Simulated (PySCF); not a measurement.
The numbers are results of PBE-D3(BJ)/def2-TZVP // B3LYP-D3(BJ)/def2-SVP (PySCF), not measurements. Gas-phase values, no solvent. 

Reference species (SMILES): `N` (neutral, multiplicity 1).

| Quantity | Result |
|---|---|
| dipole moment | 1.75 D |
| HOMO | -6.07 eV |
| HOMO–LUMO gap | 6.26 eV |

Changed species: `c1ccncc1` (free base pyridine; the reference has free base NH3).

Give the shifts of the dipole moment, HOMO and HOMO–LUMO gap.

the dipole moment goes up by 0.41 D, to 2.16 D; the HOMO goes up by 0.23 eV, to -5.84 eV; the HOMO–LUMO gap drops by 2.22 eV, to 4.04 eV.
